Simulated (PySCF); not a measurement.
Molecule: `C[S+](C)CF`, [C3H8FS]+.

Bonds (- single, = double, # triple, : aromatic): C1-S2, S2-C3, S2-C4, C4-F5. C1 carries H6, H7, H8; C3 carries H9, H10, H11; C4 carries H12, H13. Formal charges: S2 +1.

Total charge +1.

Frames of a GFN2-xTB Langevin trajectory at 200 K; GIAO PBE0/pcSseg-1 shieldings in PySCF, gas phase, non-relativistic; equivalent atoms averaged within each frame.

References, each an isolated molecule treated in the same way: TMS for ¹³C (σ = 186.93 ppm), ¹H (σ = 31.72 ppm); ³³S (σ = 503.73 ppm) against CS2; ¹⁹F (σ = 170.95 ppm) vs CFCl3. The references are static minima.

Task: How do the shifts (ppm) fluctuate along the trajectory?

Result: 
```tsv
time (fs)	C4	C1/C3	S2	F5	H12/H13	H6/H7/H8/H9/H10/H11
optimised geometry	93.4	26.0	87	-234.6	6.06	3.08
250	93.4	28.2	78	-238.3	6.43	3.62
425	91.3	41.6	107	-234.0	6.09	4.02
625	89.2	30.6	76	-232.4	5.84	3.06
800	100.2	25.6	98	-222.5	6.46	3.37
1000	92.8	35.0	70	-230.3	6.32	3.09
mean of frames	93.4	32.2	86	-231.5	6.23	3.43
standard deviation	4.2	6.3	16	5.8	0.26	0.40
```

5 frames give an uncertainty of the mean of about the standard deviation over 2.2 at best, since frames this close in time may not be independent; classical motion lacks zero-point vibration, and the reference would need the same averaging.

Cost: 6 timed runs behind this (PBE0/pcSseg-1 NMR shielding; inputs of 13 atoms) needed 7.5 to 16 s of wall time each (median 7.8 s), on one thread of Arm Neoverse V2 or Intel Xeon at 2.7 GHz. The hosts were shared, so the times are rough.
